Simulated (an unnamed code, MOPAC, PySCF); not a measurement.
Dimer: HF (SMILES F) (first 2 atoms) with CH4 (SMILES C); geometry from B3LYP-D3(BJ)/def2-TZVP.
(charge 0, multiplicity 1):
```xyz
7

F     -0.30931    -0.02403    -0.31729
H     -0.24904    -0.01130     0.60756
C     -0.04126    -0.03220     2.89107
H     -0.24454     0.98417     2.55128
H      0.03616    -0.02558     3.97673
H     -0.85613    -0.69794     2.60418
H      0.90164    -0.38841     2.47512
```

Monomers are frozen at their geometry in the pair; levels with a basis set take the counterpoise correction. Rows marked so take none.

Frozen-core correlation. CBS(a, b) extrapolates the correlation energy as X⁻³ and adds the Hartree–Fock energy of set b. Rows in 3-21G, 6-31G*, STO-3G carry no dispersion term and start afresh at each structure (6-31G* with six Cartesian d functions). The state that AM1, PM3, PM7 reach isn't checked; PM7 holds dispersion and hydrogen-bond terms.

Run with the unnamed code (Gaussian basis) for Hartree–Fock, density functionals and correlated methods; MOPAC for AM1, PM3, PM7 (differences of heats of formation); PySCF for 3-21G rows, 6-31G* rows, STO-3G rows, the dispersion terms.

Other levels give for the interaction energy: PBE/def2-TZVPPD -1.69; B3LYP/def2-TZVPPD -1.01; B3LYP-D3(BJ)/def2-TZVPPD -1.76; wB97M-V/def2-TZVPPD -1.72; MP2/CBS(aug-cc-pVTZ, aug-cc-pVQZ) + ΔCCSD(T)/aug-cc-pVTZ -1.71 kcal/mol.

Common cheap choices:

```csv
level,interaction energy (kcal/mol),"less -1.71 (MP2/CBS(aug-cc-pVTZ, aug-cc-pVQZ) + ΔCCSD(T)/aug-cc-pVTZ)"
AM1,-0.51,1.20
PM3,-1.00,0.71
PM7,-0.61,1.10
HF/STO-3G (no counterpoise),1.43,3.14
HF/3-21G (no counterpoise),-0.78,0.93
HF/6-31G* (no counterpoise),-0.31,1.40
B3LYP/3-21G (no counterpoise),-1.98,-0.27
B3LYP/6-31G*,-0.79,0.92
```

The unnamed code is an electronic-structure program.
